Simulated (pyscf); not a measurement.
Structures and frequencies: ωB97X-D3(BJ)/def2-SVP in PySCF.

SMILES: CC(=CC(C)=O)O
```xyz
15

C     -0.9428     0.2729    -2.2745
C     -0.4571     0.8767    -0.9669
O     -0.3519     2.0844    -0.8465
C     -0.1409    -0.1082     0.0886
C      0.3081     0.1686     1.3388
C      0.5806     1.5179     1.9202
O      0.5656    -0.8110     2.2279
H     -1.1649     1.0779    -2.9869
H     -0.1722    -0.3939    -2.6945
H     -1.8462    -0.3348    -2.1035
H     -0.2879    -1.1628    -0.1754
H     -0.0395     1.6493     2.8210
H      0.3673     2.3033     1.1893
H      1.6340     1.5621     2.2390
H      0.3807    -1.6686     1.8230
```
Charge 0, spin multiplicity 1. This is the E enol of acetylacetone, with no internal hydrogen bond.

Q: What is the homolytic dissociation enthalpy (298 K, ωB97M-D3(BJ)/def2-TZVP) of the C–C bond of `[CH3][C](=[O])[CH]=[C]([CH3])[OH]`, to H₃C–C•=O + •HC=C(CH₃)–OH?

A: C–C to H₃C–C•=O + •HC=C(CH₃)–OH: 99.9 kcal/mol. The 7 functionals that were run give +95.0 (r²SCAN) to +100.1 kcal/mol (ωB97X-D3(BJ)/def2-TZVP). The radicals are drawn with the spin at the cut bond; how far it spreads was not checked. The bond energy is that of the E enol; the Z enol, which an internal O–H···O hydrogen bond stabilises, lies lower and would need more. The E enol H₃C–C(=O)–CH=C(CH₃)–OH lies 7.0 kcal/mol over its isomer H₃C–C(=O)–CH₂–C(CH₃)=O (electronic energy, ωB97M-D3(BJ)/def2-TZVP). •HC=C(CH₃)–OH lies 31.4 kcal/mol over its isomer H₃C–CH₂–C•=O (electronic energy, ωB97M-D3(BJ)/def2-TZVP). Other isomers of H₃C–C•=O were not searched in full and may lie lower.
